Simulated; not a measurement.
Bulk modulus B0 (GPa) of solids drawn from the class of oxides, at two levels: PBE (PAW), and LDA (plane waves, PAW).

```json
[
 {"solid": "A-type hexagonal La₂O₃", "PBE": "109", "LDA": "124", "shift (%)": "+13.8"},
 {"solid": "rock-salt MgO", "PBE": "149", "LDA": "172", "shift (%)": "+15.4"},
 {"solid": "rock-salt SrO", "PBE": "84.6", "LDA": "104", "shift (%)": "+23"},
 {"solid": "SiO₂ (P4₁2₁2, No. 92)", "PBE": "15.6", "LDA": "11.1", "shift (%)": "-29"},
 {"solid": "corundum Cr₂O₃", "PBE": "206", "LDA": "217", "shift (%)": "+5.3"},
 {"solid": "rutile TiO₂", "PBE": "202", "LDA": "242", "shift (%)": "+19.8"},
 {"solid": "rock-salt BaO", "PBE": "69.1", "LDA": "85.9", "shift (%)": "+24"},
 {"solid": "rutile SnO₂", "PBE": "167", "LDA": "203", "shift (%)": "+22"},
 {"solid": "rock-salt CaO", "PBE": "105", "LDA": "129", "shift (%)": "+23"},
 {"solid": "rutile CrO₂", "PBE": "230", "LDA": "280", "shift (%)": "+22"}
]
```

The shifts run from -29 % to +24 %, with a median of +21 %.

Over all 10 rows LDA is the larger in 9.

Database compounds that came out metallic weren't drawn.

The program's runs of these crystals have no spin polarisation, but for corundum Cr2O3, rutile CrO2.

Density-functional runs with spin start from opposed moments for corundum Cr2O3, parallel moments for rutile CrO2.

Spin–orbit coupling is left out, also for the solids with elements from indium on (A-type hexagonal La2O3, rock-salt BaO, rutile SnO2); its size isn't shown.

Each level is taken at its own relaxed cell. The program's density-functional and Hartree–Fock values are scalar-relativistic unless marked +SOC, with PAW data made under PBE.
